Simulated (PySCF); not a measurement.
Gas-phase reaction: 2 C2H2 (acetylene) + 2 C4H10 (isobutane) ⇌ 3 C4H8 (1-butene)

Method: PySCF energies (xtb for GFN2) plus ideal-gas RRHO corrections (1 bar). 'Table' is the NASA 1993 thermochemical table (part measured, part estimated). † marks an energy on the PBE0/def2-TZVP geometry and frequencies; other levels use their own. All species are closed-shell singlets.

Levels: a) BLYP/def2-TZVP†; b) GFN2-xTB; c) LDA/def2-TZVP†; d) PBE/def2-SVP; e) PBE0/def2-TZVP.

**Question.** Order the levels by the distance of their ΔH°(298 K) from the table for this reaction, closest first.

**Answer.** a (-1 kJ), b (+24 kJ), e (-41 kJ), d (-58 kJ), c (-78 kJ)

The table gives -188 kJ. The order holds for this reaction alone, and for the 1993 entries, some of which have been revised since.
